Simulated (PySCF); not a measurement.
**doublet [SiH2Cl2]−: levels of theory compared**

We compute a comparison of 6 runs (U-revPBE/6-311+G**, UBHLYP/6-311+G**, UCAM-B3LYP/6-311+G**, UPBE/6-311+G**, UPBE0/6-311+G**, UTPSS/6-311+G**) of doublet [SiH2Cl2]−. The job is set up through a Python script.

The results are computed with PySCF 2.14.0.

2 further runs of the same task are left out: 2 that didn't finish.

### 1 The system as given

The species is [SiH2Cl2]− (5 atoms), meant as a doublet with charge -1. SMILES of the parent species: `Cl[SiH2]Cl`. Geometry: relaxed at PBE0-D4/def2-TZVP. That shape belongs to the parent species and isn't relaxed for this state.

Bond lengths: Cl1–Si2 2.040 Å, Si2–Cl3 2.040 Å, Si2–H4 1.476 Å, Si2–H5 1.476 Å. Angles: Cl1–Si2–Cl3 110.1°, Cl1–Si2–H4 108.5°, Cl1–Si2–H5 108.5°, Cl3–Si2–H4 108.5°, Cl3–Si2–H5 108.5°, H4–Si2–H5 112.7°.

### 2 A single-point energy at U-revPBE/6-311+G(d,p) (run 1)

The input, geometry.xyz:

```xyz
5
Cl2H2Si
Cl    -1.036100    -0.393400     1.609300
Si     0.136800    -0.071700    -0.028900
Cl    -0.799200     1.196800    -1.324000
H      0.352000    -1.362200    -0.711200
H      1.396500     0.556600     0.413400
```

The input, calc.py:

```python
from pyscf import gto, dft

mol = gto.M(
    atom='geometry.xyz',
    basis='6-311+g**',
    max_memory=1860,
    verbose=4,
    charge=-1,
    spin=1,
)

ks = dft.UKS(mol)
ks.xc = 'revpbe'
ks.grids.level = 5
ks.conv_tol = 1e-10
ks.kernel()
if not ks.converged:
    ks = ks.newton().run(ks.mo_coeff, ks.mo_occ)

energy = ks.e_tot
print('E(%s) = %.9f' % ('REVPBE', energy))
```

Launch:

```bash
$ OMP_NUM_THREADS=1 python calc.py
```

Standard output:

```text
PySCF version 2.14.0

[... 56 lines left out ...]
WARN: HOMO -0.049840422984284 >= LUMO -0.0498404229842808
[... 66 lines left out ...]
converged SCF energy = -1210.94912851096  <S^2> = 0.7505422  2S+1 = 2.0005421
E(REVPBE) = -1210.949128511
```

Wall time 38 s (1 thread of Arm Neoverse V2, shared host); peak memory 0.53 GiB.

### 3 The energy at UBHLYP/6-311+G(d,p) (run 2)

The input, calc.py:

```python
from pyscf import gto, dft

mol = gto.Mole()
mol.atom = '''
Cl    -1.957945    -0.743418     3.041136
Si     0.258515    -0.135493    -0.054613
Cl    -1.510269     2.261624    -2.501997
H      0.665184    -2.574185    -1.343973
H      2.639003     1.051822     0.781213
'''
mol.unit = 'bohr'
mol.basis = '6-311+g**'
mol.verbose = 3
mol.max_memory = 1860
mol.charge = -1
mol.spin = 1
mol.build()

ks = dft.UKS(mol)
ks.xc = 'bhandhlyp'
ks.conv_tol = 1e-10
ks.grids.level = 5
ks.kernel()
if not ks.converged:
    ks = ks.newton().run(ks.mo_coeff, ks.mo_occ)

etot = ks.e_tot
print(f'total energy: {etot:.8f} hartree')
```

Launch:

```bash
$ OMP_NUM_THREADS=1 python calc.py
```

Standard output:

```text
WARN: HOMO -0.0114423970470942 >= LUMO -0.011442397047089

converged SCF energy = -1211.17167357777  <S^2> = 0.75083733  2S+1 = 2.0008372
total energy: -1211.17167358 hartree
```

Wall time 39 s (1 thread of Arm Neoverse V2, shared host); peak memory 0.53 GiB.

Runs 3 to 5 aren't shown in full; the table further down has their settings and results.

### 4 A single-point energy at UTPSS/6-311+G(d,p) (run 6)

The input, job.py:

```python
from pyscf import gto, dft

molecule = gto.Mole()
molecule.atom = [
    ('Cl', (-1.036100, -0.393400, 1.609300)),
    ('Si', (0.136800, -0.071700, -0.028900)),
    ('Cl', (-0.799200, 1.196800, -1.324000)),
    ('H', (0.352000, -1.362200, -0.711200)),
    ('H', (1.396500, 0.556600, 0.413400)),
]
molecule.basis = '6-311+g**'
molecule.max_memory = 1860
molecule.charge = -1
molecule.spin = 1
molecule.verbose = 3
molecule.build()

ks = dft.UKS(molecule, xc='tpss')
ks.conv_tol = 1e-10
ks.grids.level = 5
ks.kernel()
if not ks.converged:
    ks = ks.newton().run(ks.mo_coeff, ks.mo_occ)

energy = ks.e_tot
print(f'total energy: {energy:.8f} hartree')
```

Launch:

```bash
$ OMP_NUM_THREADS=1 python job.py
```

Standard output:

```text
WARN: HOMO -0.0479812580038406 >= LUMO -0.0479812580038385

converged SCF energy = -1211.24513507052  <S^2> = 0.7505588  2S+1 = 2.0005587
total energy: -1211.24513507 hartree
```

Wall time 1.7 min (1 thread of Arm Neoverse V2, shared host); peak memory 0.57 GiB.

### 5 The series

| run | level | energy (Eh) | HOMO energy (eV) | LUMO energy (eV) | ⟨S²⟩ | wall time |
| --- | --- | --- | --- | --- | --- | --- |
| 1 | U-revPBE/6-311+G** | -1210.949129 | 2.51 | 2.74 | 0.751 | 38 s |
| 2 | UBHLYP/6-311+G** | -1211.171674 | 1.92 | 3.56 | 0.751 | 39 s |
| 3 | UCAM-B3LYP/6-311+G** | -1211.207963 | 1.61 | 3.76 | 0.751 | 56 s |
| 4 | UPBE/6-311+G** | -1210.652990 | 2.46 | 2.68 | 0.751 | 34 s |
| 5 | UPBE0/6-311+G** | -1210.751994 | 2.14 | 3.12 | 0.751 | 59 s |
| 6 | UTPSS/6-311+G** | -1211.245135 | 2.61 | 2.86 | 0.751 | 1.7 min |

### 6 Summary of results

```
                                 quantity           value
                      run 6: total energy  -1211.24514 Eh
run 6: HOMO energy (highest over α and β)         2.61 eV
 run 6: LUMO energy (lowest over α and β)         2.86 eV
                              run 6: ⟨S²⟩           0.751
```

Totals of different functionals can't be ranked against each other. In runs 1, 2, 3, 4, 5, 6 the HOMO lies above zero, so the outermost electron may be held by the basis alone. All runs together took 5.5 min, the longest 1.7 min.
